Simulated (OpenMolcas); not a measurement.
# BH2 (boron dihydride), step by step

We compute the energy (ROHF/ANO-RCC-MB), then the energy (CASSCF(5,5)/ANO-RCC-VTZP), then the energy (CASPT2(5,5)/ANO-RCC-VTZP) of BH2 (boron dihydride). 

Program for the calculation: OpenMolcas 26.06.

## (1) The molecule

BH2 has 3 atoms, charge 0, and is taken as a doublet. SMILES: `[BH2]`. The coordinates come from a GFN2-xTB relaxation.

Bond lengths: B1–H2 1.159 Å, B1–H3 1.159 Å. Angles: H2–B1–H3 128.4°.

## (2) A single-point energy at ROHF/ANO-RCC-MB (DKH2) (run 1)

coord.xyz

```xyz
3

B      0.262840    -0.166230     0.128640
H      0.280020     0.985320     0.260980
H     -0.542860    -0.819090    -0.389630
```

step1.input

```
&GATEWAY
 Coord=coord.xyz
 Basis=ANO-RCC-MB
 Group=NoSym

&SEWARD

&SCF
 UHF
 Spin=2
 PrOrbitals=0

&RASSCF
 FileOrb=$Project.UnaOrb
 Spin=2
 Nactel=1 0 0
 Inactive=3
 Ras2=1
 OutOrbitals=Canonical
 OrbListing=Nothing
```

Launch:

```
$ export MOLCAS_MEM=1860
$ pymolcas step1.input > step1.log
```

The program printed, shortened:

```text
--- Start Module: gateway ---
[...]
--- Stop Module: gateway /rc=_RC_ALL_IS_WELL_ ---
[...]
      Basis functions            7
[...]
--- Start Module: scf ---
[...]
       Convergence after   9 Iterations
[...]
::    Total SCF energy                                -25.7200602407
[...]
      Total spin, S                                     0.5007915576
[...]
--- Stop Module: scf /rc=_RC_ALL_IS_WELL_ ---
--- Start Module: rasscf ---
[...]
      Number of active orbitals                  1
[...]
      Spin quantum number                      0.5
[...]
      Active orbitals                            1
[...]
      Number of CSFs                             1
[...]
      Number of root(s) required                 1
[...]
      Convergence after  6 iterations
[...]
      printout of CI-coefficients larger than  0.05 for root  1
      energy=     -25.719650
      conf/sym  1     Coeff  Weight
             1  u   1.00000 1.00000
      Natural orbitals and occupation numbers for root  1
      sym 1:   1.000000
      ************************************************************************************************************************
      *                                                    Final results                                                     *
[...]
::    RASSCF root number  1 Total energy:    -25.71965002
[...]
      Total electronic charge=    7.000000
      Total            charge=   -0.000000
[...]
      Dipole Moment (debye):
      Origin of the operator (angstrom)=    0.2018   -0.1276    0.0988
                   X=  2.4747E-03               Y= -1.5848E-03               Z=  1.2091E-03           Total=  3.1776E-03
      Quadrupole Moment (debye*angstrom):
[...]
--- Stop Module: rasscf /rc=_RC_ALL_IS_WELL_ ---
[...]
```

It took 3.6 s on 1 thread of Arm Neoverse V1, shared host; peak memory 0.37 GiB.

## (3) A single-point energy at CASSCF(5,5)/ANO-RCC-VTZP (DKH2) (run 2)

coord.xyz is that of step 2.

step2.input

```
&gateway
 coord = coord.xyz
 basis = ANO-RCC-MB
 group = NoSym

&seward

&rasscf
 fileorb = $CurrDir/step1.RasOrb
 spin = 2
 nactel = 5 0 0
 inactive = 1
 ras2 = 5
 orblisting = Nothing
>>> COPY $Project.RunFile RUNFIL1
>>> COPY $Project.RasOrb INPORB

&gateway
 coord = coord.xyz
 basis = ANO-RCC-VTZP
 group = NoSym

&seward
>>> COPY $Project.RunFile RUNFIL2

&expbas

&rasscf
 fileorb = $Project.ExpOrb
 spin = 2
 nactel = 5 0 0
 inactive = 1
 ras2 = 5
 orblisting = Nothing
 orbappear = Compact
```

Launch:

```
$ export MOLCAS_MEM=1860
$ pymolcas step2.input > step2.log
```

The program printed, shortened:

```text
--- Start Module: gateway ---
[...]
--- Stop Module: gateway /rc=_RC_ALL_IS_WELL_ ---
[...]
      Basis functions            7
[...]
      Number of active orbitals                  5
[...]
      Spin quantum number                      0.5
[...]
      Active orbitals                            5
[...]
      Number of CSFs                            75
[...]
      Number of root(s) required                 1
[...]
      Convergence after 39 iterations
[...]
      printout of CI-coefficients larger than  0.05 for root  1
      energy=     -25.737125
      conf/sym  11111     Coeff  Weight
             1  22u00  -0.99260 0.98526
            41  02u02  -0.07199 0.00518
      Natural orbitals and occupation numbers for root  1
      sym 1:   1.979499   1.994621   0.997750   0.012967   0.015164
      ************************************************************************************************************************
      *                                                    Final results                                                     *
[...]
::    RASSCF root number  1 Total energy:    -25.73712506
[...]
      Basis functions           58
[...]
--- Start Module: expbas ---
[...]
--- Stop Module: expbas /rc=_RC_ALL_IS_WELL_ ---
--- Start Module: rasscf ---
[...]
      Convergence after 20 iterations
[...]
      Natural orbitals and occupation numbers for root  1
      sym 1:   1.984605   1.987979   1.000202   0.011884   0.015329
      ************************************************************************************************************************
      *                                                    Final results                                                     *
[...]
::    RASSCF root number  1 Total energy:    -25.78885602
[...]
      Total electronic charge=    7.000000
      Total            charge=   -0.000000
[...]
      Dipole Moment (debye):
      Origin of the operator (angstrom)=    0.2018   -0.1276    0.0988
                   X= -3.7725E-01               Y=  2.5656E-01               Z= -1.8273E-01           Total=  4.9146E-01
      Quadrupole Moment (debye*angstrom):
[...]
--- Stop Module: rasscf /rc=_RC_ALL_IS_WELL_ ---
[...]
```

It took 7.2 s on 1 thread of Arm Neoverse V1, shared host; peak memory 0.41 GiB.

## (4) A single-point energy at CASPT2(5,5)/ANO-RCC-VTZP (DKH2, ipea shift 0.25 Eh, pt2 variant SS) (run 3)

coord.xyz is that of step 3.

step3.input

```
>>> EXPORT MOLCAS_PRINT=2

&GATEWAY
  Coord = coord.xyz
  Basis = ANO-RCC-VTZP
  Group = NoSym

&SEWARD

&RASSCF
  FileOrb = $CurrDir/step2.RasOrb
  Spin = 2
  Nactel = 5 0 0
  Inactive = 1
  Ras2 = 5
  OrbListing = Nothing
  OrbAppear = Compact

&CASPT2
  Imaginary = 0.2
```

Launch:

```
$ export MOLCAS_MEM=1860
$ pymolcas step3.input > step3.log
```

The program printed, shortened:

```text
--- Start Module: gateway ---
[...]
--- Stop Module: gateway /rc=_RC_ALL_IS_WELL_ ---
[...]
      Basis functions           58
[...]
--- Start Module: rasscf ---
[...]
      Number of active orbitals                  5
[...]
      Spin quantum number                      0.5
[...]
      Active orbitals                            5
[...]
      Number of CSFs                            75
[...]
      Number of root(s) required                 1
[...]
      Convergence after  4 iterations
[...]
      printout of CI-coefficients larger than  0.05 for root  1
      energy=     -25.788856
      conf/sym  11111     Coeff  Weight
             1  22u00  -0.99299 0.98603
            30  20u20  -0.07346 0.00540
            41  02u02  -0.08034 0.00646
      Natural orbitals and occupation numbers for root  1
      sym 1:   1.984605   1.987980   1.000203   0.011884   0.015328
      ************************************************************************************************************************
      *                                                    Final results                                                     *
[...]
::    RASSCF root number  1 Total energy:    -25.78885602
[...]
      Total electronic charge=    7.000000
      Total            charge=   -0.000000
[...]
      Dipole Moment (debye):
      Origin of the operator (angstrom)=    0.2018   -0.1276    0.0988
                   X= -3.7726E-01               Y=  2.5655E-01               Z= -1.8273E-01           Total=  4.9146E-01
      Quadrupole Moment (debye*angstrom):
[...]
--- Stop Module: rasscf /rc=_RC_ALL_IS_WELL_ ---
[...]
--- Start Module: caspt2 ---
[...]
      E2 (Variational):          -0.0654153751
      Total energy:             -25.8542713961
[...]
      Reference weight:           0.97677
[...]
::    CASPT2 Root  1     Total energy:    -25.85427140
[...]
--- Stop Module: caspt2 /rc=_RC_ALL_IS_WELL_ ---
[...]
```

Run time: 3.9 s. Hardware: 1 thread of Arm Neoverse V1, shared host; peak memory 0.41 GiB.

## (5) What came out

| quantity | value |
| --- | --- |
| run 1, ROHF/ANO-RCC-MB: total energy | -25.71965 Eh |
| run 1, ROHF/ANO-RCC-MB: dipole moment | 0.00 D |
| run 2, CASSCF(5,5)/ANO-RCC-VTZP | no result (a known fault or a wrong state: its values are left out) |
| run 3, CASPT2(5,5)/ANO-RCC-VTZP | no result (a known fault or a wrong state: its values are left out) |

What this shows: 2 of the 3 runs ended normally but are set aside, since settings or state are in doubt.
